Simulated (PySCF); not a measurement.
Input for PySCF: R-MP2/6-31G* on P2, 2S+1 = 1, a point of a bond scan (R = 1.995 Å).

```python
from pyscf import gto, scf, dft, mp
from pyscf.data.elements import chemcore

mol = gto.M(
    atom='''
    P     0.00000000    0.00000000    0.00000000
    P     0.00000000    0.00000000    1.99457600
    ''',
    basis='6-31g*',
    cart=True,
    charge=0, spin=0, verbose=3, max_memory=1800)
mf = scf.RHF(mol)
mf.conv_tol = 1e-8
mf.max_cycle = 100
mf.kernel()
if not mf.converged:
    mf = mf.newton().run(mf.mo_coeff, mf.mo_occ)
pt = mp.MP2(mf, frozen=chemcore(mol)).run()
```

Program output:

```
converged SCF energy = -681.411525827423
E(RMP2) = -681.640472804939  E_corr = -0.228946977515731
E(SCS-RMP2) = -681.635662328772  E_corr = -0.224136501348673
```

The run converged.

Cost: roughly 0.5 core-seconds.
